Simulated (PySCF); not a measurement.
**Two-photon absorption: `Clc1cccs1`, C$_{4}$H$_{3}$ClS**

Geometry:
```csv
atom,x (Å),y (Å),z (Å)
Cl1,3.204,0.458,0.221
C2,1.502,0.335,0.091
C3,0.759,-0.808,-0.041
C4,-0.634,-0.525,-0.121
C5,-0.911,0.813,-0.049
S6,0.518,1.755,0.120
H7,1.202,-1.803,-0.077
H8,-1.404,-1.291,-0.228
H9,-1.882,1.304,-0.084
```

Computed, not measured: TDDFT LC-wPBE/aug-cc-pVDZ excited states, vertical, gas phase (PySCF). Geometry: PBE0-D3(BJ)/def2-SVP.

**Question.** How strongly do the lowest singlets absorb one photon, and two photons of half the energy?

**Answer.** δ for parallel linear polarisation; σ at the peak of a Lorentzian of half width 0.1 eV, single beam; Ω is circular over linear.
```csv
state,E (eV),f,photon λ (nm),δ (au),σ (GM),Ω,main
S1,5.56,0.141,446,8.15,0.09,0.62,HOMO→LUMO+2 0.93
S2,6.01,0.100,413,50.4,0.67,0.85,HOMO−1→LUMO+2 0.83
S3,6.44,0.000,385,0.77,0.01,1.50,"HOMO→LUMO+6 0.43, HOMO−1→LUMO+6 0.11"
S4,6.51,0.002,381,23.4,0.36,1.50,"HOMO→LUMO 0.34, HOMO→LUMO+4 0.14"
S5,6.64,0.000,373,3.98,0.06,1.50,"HOMO−1→LUMO+6 0.35, HOMO→LUMO+6 0.16"
```

Among these, the strongest one-photon state is S1, the strongest two-photon state S2, with a dipole change of 0.2 D (relaxed, norm of the difference vector).

Cost: a run of the PySCF calculation behind this (9 atoms in its input) took 45 s (wall time) on one thread of Arm Neoverse N1. The host was shared, so the time is rough.
